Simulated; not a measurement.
Input file:

```yaml
crystal:
  periodic: [false, false, false]
  atoms:
    - {symbol: Si, position_ang: [0.000000, 0.000000, 1.658754]}
    - {symbol: B, position_ang: [0.000000, 0.000000, -0.236394]}
    - {symbol: H, position_ang: [0.000000, 0.000000, -1.422360]}
basis:
  gaussian: {orbitals: 6-31G}
magnetization: {spin_polarized: false}
hamiltonian: {xc: {name: B3LYP}}
correlation: {method: CCSDT(Q), electrons: outside_noble_gas}
scf: {lower_state_search: off}
output: {forces: true}
```

```sh
$ dft run in.yaml --threads 1 --pin off --events-out ev --progress --plain --max-ram 2393MiB
```

One thing in this input was set wrong on purpose, beside settings that are merely unusual. What is the gravest fault, and what does the program do?

A method name that the input doesn't accept. How the run ends: refused.
```
Error: YAML parse error: error: line 11 column 23: unknown variant `CCSDT(Q)`, expected one of mp2, rpa, ccsd, ccsd_t, bccd, bccd_t, ccsdt, ccsdt_q, ccsdt_q_b, ccsdtq, fci, sc_nevpt2, fic_nevpt4_sd, fic_mrcisd_q, fic_mrcisd_q_relaxed
  --> <input>:11:23
   |
 9 | magnetization: {spin_polarized: false}
10 | hamiltonian: {xc: {name: B3LYP}}
11 | correlation: {method: CCSDT(Q), electrons: outside_noble_gas}
   |                       ^ unknown variant `CCSDT(Q)`, expected one of mp2, rpa, ccsd, ccsd_t, bccd, bccd_t, ccsdt, ccsdt_q, ccsdt_q_b, ccsdtq, fci, sc_nevpt2, fic_nevpt4_sd, fic_mrcisd_q, fic_mrcisd_q_relaxed
12 | scf: {lower_state_search: off}
13 | output: {forces: true}
   |
```

The CCSD(T)/6-31G run behind this (3 atoms in its input) lasted 0.03 s of wall time on one thread of Arm Neoverse V2. The host was shared, and the program was a development build.
